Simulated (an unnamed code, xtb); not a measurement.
## Redistribution: C2H3N + HOCN → C2H2O + CH2N2

Species: C2H3N `C#CN`, singlet; HOCN (cyanic acid) `N#CO`, singlet; C2H2O (ethynol) `C#CO`, singlet; CH2N2 (cyanamide) `N#CN`, singlet. The partners trade NH2 for OH; both sit on C, so the bond types are kept.

Shapes, held fixed at every level: PBE0-D4/def2-TZVP. Programs: unnamed code, xtb 6.7.1. The zero-point and thermal change to 298 K, harmonic and unscaled (PBE0-D4/def2-TZVP), is +0.1 kJ/mol.

(1) Estimate ΔH(298 K) of this reaction.

## Answers

(1) The highest level, CCSD(T)/CBS estimate, gives ΔH(298 K) = -3.9 kJ/mol; the levels span -5.6 to +1.9. That is about zero within the method's error. They disagree on the sign: 1 of 9 are positive. The column of differences is taken from that level and isn't an error. No measured value is set beside it here. The CBS estimate extrapolates MP2 from def2-TZVPP and def2-QZVPP and adds CCSD(T) − MP2 in the triple-zeta set, cores frozen. Core time is wall time times threads, on shared x86 and Arm servers, and rough.

| level | kind | ΔH(298 K) (kJ/mol) | less CCSD(T)/CBS estimate | core time (sum over the molecules) |
| --- | --- | --- | --- | --- |
| GFN2-xTB | semi-empirical | +1.9 | +5.8 | – |
| SPW92/def2-TZVPP | LDA | -4.2 | -0.3 | 6.8 s |
| r2SCAN-D4/def2-TZVPP | meta-GGA | -3.5 | +0.4 | 26 s |
| B3LYP-D4/def2-TZVPP | global hybrid | -4.7 | -0.8 | 13 s |
| BHLYP-D4/def2-TZVPP | global hybrid | -5.6 | -1.7 | 10 s |
| r2SCAN0-D4/def2-TZVPP | global hybrid | -4.3 | -0.4 | 18 s |
| CCSD(T)/def2-SVP | coupled cluster or CI | -4.7 | -0.8 | 6.7 s |
| CCSD/def2-SVP | coupled cluster or CI | -5.3 | -1.4 | – |
| CCSD(T)/CBS estimate | coupled cluster or CI | -3.9 | 0.0 | 11 min |

Cost: 46 of the runs behind this took 1 to 4 threads of various AMD EPYC, Arm Neoverse and Intel Xeon processors (where recorded). Of these: PBE0-D4/def2-TZVP vibrational analysis in the unnamed code (4 runs, 4 to 6 atoms), 10 to 22 s each on 2 to 4 threads. Each time covers all that its run computed. Some hosts were shared with other jobs. The unnamed code was a development build.
